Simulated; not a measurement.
Input:

Input:
```yaml
crystal:
  periodic: [false, false, false]
  atoms:
    - {symbol: C, position_ang: [0.11017686, -0.00298019, 1.00069413]}
    - {symbol: C, position_ang: [0.00657930, -0.64353847, -0.44488908]}
    - {symbol: C, position_ang: [-0.02122354, 0.64794511, -0.43798179]}
    - {symbol: H, position_ang: [-0.92943803, -0.02760792, 1.42083811]}
    - {symbol: H, position_ang: [0.21074686, -1.50598837, -1.07199433]}
    - {symbol: H, position_ang: [0.14549544, 1.52503758, -1.05578336]}
basis:
  gaussian:
    orbitals: 6-31G*
hamiltonian:
  xc: {name: PBE0}
total_charge: -1
```

Which total energy does the run end on?

-115.75267 Eh (PBE0/6-31G*).

It need not be the lowest isomer of its formula. Whether it binds its extra electron was not tested at this geometry.
